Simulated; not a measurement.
Input file:

```yaml
crystal:
  periodic: [false, false, false]
  atoms:
    - {symbol: O, position_ang: [0.000000, 0.000000, 0.000000]}
    - {symbol: Se, position_ang: [0.000000, 0.000000, 1.632800]}
basis:
  gaussian: {orbitals: def2-SVP}
total_charge: 1
magnetization: {spin_polarized: false, initial_magnetization: 1}
correlation: {active_space: {window: {electrons: 3, orbitals: 3}, states: [{multiplicity: 2, weights: [1, 1]}], root: 5}}
```

```sh
$ dft run in.yaml --threads 1 --pin off --events-out ev --progress --plain --max-ram 2393MiB
```

(1) One thing in this input was set wrong on purpose, beside settings that are merely unusual. What is the gravest fault, and what does the program do?

Answers

(1) Root beyond the states. How the run ends: refused.
```
Error: the active space averages no state 5, counted from zero
```

Run time: the run behind this (2 atoms in its input) lasted 0.08 s of wall time on one thread of AMD EPYC. The host was shared, and the program was a development build.
